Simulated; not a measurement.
Molecule: difluoro(fluorosilyl)silane, Si$_{2}$H$_{3}$F$_{3}$, charge 0, multiplicity 1. SMILES: F[SiH]([SiH2]F)F
Structure (B3LYP-D3(BJ)/def2-TZVP minimum search):
```xyz
8

F     -1.8125    -1.5016     0.5221
Si    -1.4275    -0.0227     0.0132
Si     0.9017     0.0560    -0.3318
F      1.2524     1.4963    -0.9345
F      1.6590    -0.0713     1.0694
H     -1.8508     0.9539     1.0401
H     -2.1489     0.2302    -1.2541
H      1.4702    -0.9610    -1.2376
```

Wanted: enthalpy of formation at 298 K, in kcal/mol. Conventions: 6-31G* and kin with 6d, 5d where marked; open shells spin-unrestricted; non-relativistic; no dispersion term unless named; spin-orbit terms left out; valence correlation only. CBS(X,Y): correlation extrapolated as X^-3; Hartree-Fock from the larger set. First-principles rows: single points at B3LYP-D3(BJ) geometries, with unscaled harmonic terms from B3LYP/6-31G* at its own minima, enthalpies of formation by atomisation with measured atoms.

```csv
species,coefficient,"E at HF/6-31G*, Eh","E at B3LYP/def2-TZVPD, Eh","H(298 K) - E, kcal/mol"
F[SiH2][SiH](F)F,+1,-878.07742,-880.70737,27.33
F atom,-3,-99.36496,-99.77110,-
H atom,-3,-0.49823,-0.50215,-
Si atom,-2,-288.83179,-289.39218,-
```

The atoms take no thermal term, since their enthalpies of formation at 0 K are used: the result is the sum of coefficient times E, plus the molecule's thermal term, plus number times (enthalpy of formation minus H(298) - H(0)) over the atoms. Measured values of the atoms (G2/97 table in ASE), kcal/mol:

| atom | number | enthalpy of formation of the gas at 0 K | H(298) - H(0) of the element's standard state |
|---|---|---|---|
| F | 3 | 18.47 | 1.05 |
| H | 3 | 51.63 | 1.01 |
| Si | 2 | 106.60 | 0.76 |

Coupled cluster is a level with limits of its own, used here on species with T1 under 0.025 (0.045 for open shells) and stable references: CCSD(T)/CBS(aug-cc-pV(T+d)Z,aug-cc-pV(Q+d)Z). Value to compare with, CCSD(T)/CBS(aug-cc-pV(T+d)Z,aug-cc-pV(Q+d)Z): -268.8 kcal/mol. 1 Eh = 627.5095 kcal/mol.

Question: Work the quantity out at each level, and compare with CCSD(T)/CBS(aug-cc-pV(T+d)Z,aug-cc-pV(Q+d)Z).

Answer: 
- HF/6-31G*: the sum of coefficient times E is -0.82427 Eh, or -517.24 kcal/mol; the thermal terms add 27.33; the atoms' measured terms add 415.80. Result: -74.1 kcal/mol. Its difference against CCSD(T)/CBS(aug-cc-pV(T+d)Z,aug-cc-pV(Q+d)Z) is 194.7 kcal/mol.
- B3LYP/def2-TZVPD: the sum of coefficient times E is -1.10326 Eh, or -692.31 kcal/mol; the thermal terms add 27.33; the atoms' measured terms add 415.80. Result: -249.2 kcal/mol. Its difference against CCSD(T)/CBS(aug-cc-pV(T+d)Z,aug-cc-pV(Q+d)Z) is 19.6 kcal/mol.
